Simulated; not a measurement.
# Worked example: the enthalpy of CH3F + C2H2F2 → CH4 + C2HF3

Species: CH3F `CF`, singlet; C2H2F2 `C=C(F)F`, singlet; CH4 (methane) `C`, singlet; C2HF3 (trifluoroethylene) `FC=C(F)F`, singlet. The partners trade F for H; both sit on C, so the bond types are kept.

Shapes, held fixed at every level: PBE0-D4/def2-TZVP. Programs: an electronic-structure code. The zero-point and thermal terms to 298 K, harmonic and unscaled (PBE0-D4/def2-TZVP), stand in the table.

At CCSD(T)/def2-TZVPP; 1 Eh = 2625.50 kJ/mol:

| species | energy (Eh) | H(298 K) − E (kJ/mol) | tabulated ΔfH (kJ/mol) |
| --- | --- | --- | --- |
| CH3F | -139.564071 | 113.4 | -236.6 |
| C2H2F2 | -276.719057 | 109.1 | -332.9 |
| CH4 | -40.438606 | 127.4 | -74.5 |
| C2HF3 | -375.838148 | 92.1 | -487.8 |

Problem. Work out the reaction enthalpy at 298 K from the calculation and from the table of heats.

Solution. 
1. Electronic: (-40.438606) + (-375.838148) − [(-139.564071) + (-276.719057)] = 0.006374 Eh = +16.7 kJ/mol.
2. Zero-point and thermal: (127.4) + (92.1) − [(113.4) + (109.1)] = -3.0 kJ/mol.
3. Computed ΔH = +13.7 kJ/mol.
4. From the heats of formation (Active Thermochemical Tables): (-74.5) + (-487.8) − [(-236.6) + (-332.9)] = +7.2 kJ/mol.
5. Computed less tabulated: +6.5 kJ/mol. Tabulated heats carry uncertainties of their own. The tabulated values of C2H2F2, C2HF3 are in doubt (older tables, estimates, or at odds with other calculations) and kept here.

Wall-clock times with 5 to 6 atoms in the input: CCSD(T)/def2-TZVPP single point (4 runs), 0.55 to 37 s each; PBE0-D4/def2-TZVP vibrational analysis (4 runs), 1.7 to 80 s each. They ran on 2 threads (processor not recorded). The times give a sense of scale, and aren't a controlled comparison. The program was a development build.
